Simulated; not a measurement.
`C/C(O)=C/Cl` + H₂ → `C=C(C)O` + HCl at 500 K and 1 bar (hydrogenolysis of a C–Cl bond).

Program: an electronic-structure code. Geometries: PBE0-D4/def2-TZVP. ΔE: electronic, gas phase. CBS: MP2 limit from def2 TZ/QZ plus the TZ coupled-cluster correction, frozen cores. This one scheme is used for every species. One conformer a species, not always the lowest.

```csv
species,CCSD(T)/CBS energy (Eh),H − E (kJ/mol),S (J/(mol·K))
`C/C(O)=C/Cl`,-652.10222,240.3,372.3
H₂,-1.17544,41.0,145.5
`C=C(C)O`,-192.92321,257.9,336.6
HCl,-460.38127,32.5,201.9
```

H − E and S are ideal-gas, rigid-rotor, harmonic terms from PBE0-D4/def2-TZVP, for one conformer and one mirror image of each species. For small species the MP2-based limit differs from directly extrapolated CCSD(T) by up to some mEh (0.8 for H₂); such offsets cancel only in part. 1 Eh = 2625.50 kJ/mol, R = 8.31446 J/(mol·K).

**Question.** By hand: ΔE, ΔH, ΔS and ΔG.

**Answer.** ΔE = (-192.92321) + (-460.38127) − (-652.10222) − (-1.17544) = -0.02682 Eh = -70.4 kJ/mol. Δ(H − E) = 257.9 + 32.5 − 240.3 − 41.0 = 9.1, so ΔH = -61.3 kJ/mol. ΔS = 336.6 + 201.9 − 372.3 − 145.5 = 20.7 J/(mol·K). ΔG = -61.3 − 500 × (20.7)/1000 = -71.6 kJ/mol.

**Question.** By hand: the equilibrium constant, and the temperature at which ΔG would vanish if ΔH and ΔS stayed fixed.

**Answer.** log₁₀ K = −ΔG/(RT ln 10) = 7.5. ΔH and −TΔS have one sign here, so there is no such temperature.

ΔH outweighs TΔS. A doubt of 5 kJ/mol in ΔE shifts log₁₀ K by 0.5 here. Other conformers and mirror images would add mixing entropy, several J/(mol·K) or more a flexible species. These are equilibria of isolated gas molecules and say nothing of rates. Largest T1 diagnostic: 0.012 (customary marks: 0.02 for closed shells, 0.045 for open ones).

Wall-clock times of runs on species here (2 to 10 atoms): PBE0-D4/def2-TZVP relaxation (4 runs), 0.15 to 14 s each; PBE0-D4/def2-TZVP vibrational analysis (4 runs), 0.15 to 89 s each. They ran on 2 to 4 threads of Arm Neoverse V1 or Intel Xeon 6975P-C (where recorded). Some hosts were shared, so the times are rough. The program was a development build.
